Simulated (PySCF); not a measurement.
**doublet [C2H4O2]+ at 6 levels**

Wanted: a comparison of 6 runs (U-revPBE/6-311+G**, U-wB97X/6-311+G**, UBHLYP/6-311+G**, UCAM-B3LYP/6-311+G**, UM06-L/6-311+G**, UTPSS/6-311+G**) of doublet [C2H4O2]+. The job is set up through a Python script.

The results are computed with PySCF 2.14.0.

2 further runs of the same task are left out: 2 set aside as unsound or not needed. Runs told in other sessions of the task aren't counted.

### 1 The molecule

The species is [C2H4O2]+ (8 atoms), meant as a doublet with charge +1. As SMILES of the parent species, `CC(=O)O`. Geometry: relaxed at PBE0-D4/def2-TZVP. That shape belongs to the parent species and isn't relaxed for this state.

Bond lengths: C1–C2 1.495 Å, C2–O3 1.200 Å, C2–O4 1.346 Å, C1–H5 1.092 Å, C1–H6 1.092 Å, C1–H7 1.087 Å, O4–H8 0.968 Å. Angles: C1–C2–O3 126.0°, C1–C2–O4 111.6°, O3–C2–O4 122.4°, C2–C1–H5 109.8°, C2–C1–H6 109.8°, C2–C1–H7 109.6°, C2–O4–H8 106.4°, H5–C1–H6 107.3°, H5–C1–H7 110.2°, H6–C1–H7 110.2°.

### 2 The energy at U-revPBE/6-311+G(d,p) (run 1)

Contents of job.py:

```python
from pyscf import gto, dft

molecule = gto.M(
    atom='''
C     -0.027401     1.757634    -0.451267
C      0.552745    -0.896486     0.325789
O      2.595161    -1.702454     0.892707
O     -1.535214    -2.350630     0.324655
H     -0.856802     1.765949    -2.340048
H     -1.420696     2.571917     0.833558
H      1.695084     2.875029    -0.428968
H     -1.002878    -4.021148     0.843196
''',
    unit='bohr',
    verbose=3,
    spin=1,
    max_memory=1860,
    basis='6-311+g**',
    charge=1,
)

myscf = dft.UKS(molecule)
myscf.xc = 'revpbe'
myscf.conv_tol = 1e-10
myscf.grids.level = 5
myscf.kernel()
if not myscf.converged:
    myscf = myscf.newton().run(myscf.mo_coeff, myscf.mo_occ)

energy = myscf.e_tot
print('E = %.10f Eh' % energy)
```

Started as:

```
$ OMP_NUM_THREADS=1 python job.py
```

Output:

```text
WARN: HOMO -0.363020105159549 >= LUMO -0.363020105159546

converged SCF energy = -228.707461257139  <S^2> = 0.75316598  2S+1 = 2.0031635
E = -228.7074612571 Eh
```

It took 46 s on 1 thread of Arm Neoverse V2, shared host; peak memory 0.61 GiB.

### 3 The energy at U-wB97X/6-311+G(d,p) (run 2)

Contents of run.py:

```python
from pyscf import gto, dft

mol = gto.M(
    atom='''
C     -0.014500     0.930100    -0.238800
C      0.292500    -0.474400     0.172400
O      1.373300    -0.900900     0.472400
O     -0.812400    -1.243900     0.171800
H     -0.453400     0.934500    -1.238300
H     -0.751800     1.361000     0.441100
H      0.897000     1.521400    -0.227000
H     -0.530700    -2.127900     0.446200
''',
    max_memory=1860,
    charge=1,
    spin=1,
    verbose=4,
    basis='6-311+g**',
)

mf = dft.UKS(mol, xc='wb97x')
mf.grids.level = 5
mf.conv_tol = 1e-10
mf.kernel()
if not mf.converged:
    mf = mf.newton().run(mf.mo_coeff, mf.mo_occ)

etot = mf.e_tot
print('E(%s) = %.9f' % ('WB97X', etot))
```

Started as:

```
$ OMP_NUM_THREADS=1 python run.py
```

Output:

```text
PySCF version 2.14.0

[... 56 lines left out ...]
WARN: HOMO -0.386464728738229 >= LUMO -0.386464728738236
[... 66 lines left out ...]
converged SCF energy = -228.702044729064  <S^2> = 0.75644317  2S+1 = 2.0064328
E(WB97X) = -228.702044729
```

It took 75 s on 1 thread of Arm Neoverse V2, shared host; peak memory 0.61 GiB.

Runs 3 to 4 aren't shown in full; the table further down has their settings and results.

### 4 The energy at UM06-L/6-311+G(d,p) (run 5)

Contents of input.py:

```python
from pyscf import gto, dft

mol = gto.M(
    atom=[
    ('C', (-0.014500, 0.930100, -0.238800)),
    ('C', (0.292500, -0.474400, 0.172400)),
    ('O', (1.373300, -0.900900, 0.472400)),
    ('O', (-0.812400, -1.243900, 0.171800)),
    ('H', (-0.453400, 0.934500, -1.238300)),
    ('H', (-0.751800, 1.361000, 0.441100)),
    ('H', (0.897000, 1.521400, -0.227000)),
    ('H', (-0.530700, -2.127900, 0.446200)),
],
    max_memory=1860,
    verbose=3,
    basis='6-311+g**',
    charge=1,
    spin=1,
)

myscf = dft.UKS(mol, xc='m06-l')
myscf.grids.level = 5
myscf.conv_tol = 1e-10
myscf.kernel()
if not myscf.converged:
    myscf = myscf.newton().run(myscf.mo_coeff, myscf.mo_occ)

etot = myscf.e_tot
print('E = %.10f Eh' % etot)
```

Started as:

```
$ OMP_NUM_THREADS=1 python input.py
```

Output:

```text
WARN: HOMO -0.376153386185244 >= LUMO -0.376153386185248

converged SCF energy = -228.738014027268  <S^2> = 0.75595587  2S+1 = 2.005947
E = -228.7380140273 Eh
```

Wall time 2.1 min (1 thread of Arm Neoverse V2, shared host); peak memory 0.66 GiB.

### 5 The energy at UTPSS/6-311+G(d,p) (run 6)

Contents of input.py:

```python
from pyscf import gto, dft

system = gto.M(
    atom='''
C     -0.027401     1.757634    -0.451267
C      0.552745    -0.896486     0.325789
O      2.595161    -1.702454     0.892707
O     -1.535214    -2.350630     0.324655
H     -0.856802     1.765949    -2.340048
H     -1.420696     2.571917     0.833558
H      1.695084     2.875029    -0.428968
H     -1.002878    -4.021148     0.843196
''',
    charge=1,
    basis='6-311+g**',
    verbose=3,
    unit='bohr',
    spin=1,
    max_memory=1860,
)

mf = dft.UKS(system, xc='tpss')
mf.conv_tol = 1e-10
mf.grids.level = 5
mf.kernel()
if not mf.converged:
    mf = mf.newton().run(mf.mo_coeff, mf.mo_occ)

etot = mf.e_tot
print('E = %.10f Eh' % etot)
```

Started as:

```
$ OMP_NUM_THREADS=1 python input.py
```

Output:

```text
converged SCF energy = -228.802090735613  <S^2> = 0.75371797  2S+1 = 2.0037145
E = -228.8020907356 Eh
```

Run time: 2 min. Hardware: 1 thread of Arm Neoverse V2, shared host; peak memory 0.66 GiB.

### 6 The series

```
run                 level  energy (Eh)  HOMO energy (eV)  LUMO energy (eV)   ⟨S²⟩  wall time
  1    U-revPBE/6-311+G**  -228.707461            -15.72            -14.48  0.753       46 s
  2     U-wB97X/6-311+G**  -228.702045            -20.01            -10.99  0.756       75 s
  3      UBHLYP/6-311+G**  -228.640723            -19.11            -11.59  0.758       55 s
  4  UCAM-B3LYP/6-311+G**  -228.668972            -19.00            -12.13  0.756       77 s
  5      UM06-L/6-311+G**  -228.738014            -16.12            -14.36  0.756    2.1 min
  6       UTPSS/6-311+G**  -228.802091            -15.90            -14.36  0.754      2 min
```

### 7 Summary of results

```
                                 quantity          value
                      run 6: total energy  -228.80209 Eh
run 6: HOMO energy (highest over α and β)      -15.90 eV
 run 6: LUMO energy (lowest over α and β)      -14.36 eV
                              run 6: ⟨S²⟩          0.754
```

Totals of different functionals can't be ranked against each other. All runs together took 8.3 min, the longest 2.1 min.
